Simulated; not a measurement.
Input file:

```yaml
crystal:
  periodic: [false, false, false]
  atoms:
    - {symbol: N, position_ang: [0.000000, 0.000000, 0.000000]}
    - {symbol: O, position_ang: [0.000000, 0.000000, 3.665000]}
basis:
  gaussian: {orbitals: def2-SVPD}
total_charge: 1
correlation: {active_space: {window: {electrons: 2, orbitals: 2}, states: [{multiplicity: 2, weights: []}]}}
scf: {lower_state_search: light}
```

```sh
$ dft run in.yaml --threads 1 --pin off --events-out ev --progress --plain --max-ram 2393MiB
```

Problem. One thing in this input was set wrong on purpose, beside settings that are merely unusual. What is the gravest fault, and what does the program do?

Solution. Impossible set of states or weights. How the run ends: refused.
```
Error: set 0 has no weights, but each of its states needs one positive weight
```

Timing: the run behind this (2 atoms in its input) lasted 0.03 s of wall time on one thread of Arm Neoverse V2. The host was shared with other jobs. The program was a development build.
